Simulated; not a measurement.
Worked example: C2H2F4 + C4H5F → C2H3F3 + C4H4F2

Species: C2H2F4 (norflurane) `FCC(F)(F)F`, singlet; C4H5F `FC1C=CC1`, singlet; C2H3F3 (1,1,1-trifluoroethane) `CC(F)(F)F`, singlet; C4H4F2 `FC1C=CC1F`, singlet. The partners trade F for H; both sit on C, so the bond types are kept.

Shapes, held fixed at every level: PBE0-D4/def2-TZVP. Programs: an electronic-structure code. The zero-point and thermal change to 298 K, harmonic and unscaled (PBE0-D4/def2-TZVP), is -1.3 kJ/mol.

At CCSD(T)/CBS estimate; 1 Eh = 2625.50 kJ/mol:

| species | energy (Eh) |
| --- | --- |
| C2H2F4 | -476.471257 |
| C4H5F | -254.945149 |
| C2H3F3 | -377.301889 |
| C4H4F2 | -354.130056 |

Task: Work out ΔH(298 K) of the reaction at this level.

Result: 
1. Products less reactants: (-377.301889) + (-354.130056) − [(-476.471257) + (-254.945149)] = -0.015539 Eh = -40.8 kJ/mol.
2. With the thermal change: -40.8 + (-1.3) = -42.1 kJ/mol.

Other levels give -45.0 (SPW92/def2-TZVPP) to -40.1 kJ/mol (CCSD/def2-SVP). No measured value is set beside it here. The CBS estimate extrapolates MP2 from def2-TZVPP and def2-QZVPP and adds CCSD(T) − MP2 in the triple-zeta set, cores frozen.

Time and hardware: 20 of the runs behind this (inputs of 8 to 10 atoms) took 0.7 s to 3.6 min of wall time each (median 6 s), on 2 to 4 threads of Intel Xeon Platinum 8488C (where recorded). Some hosts were shared, so the times are rough. The program was a development build.
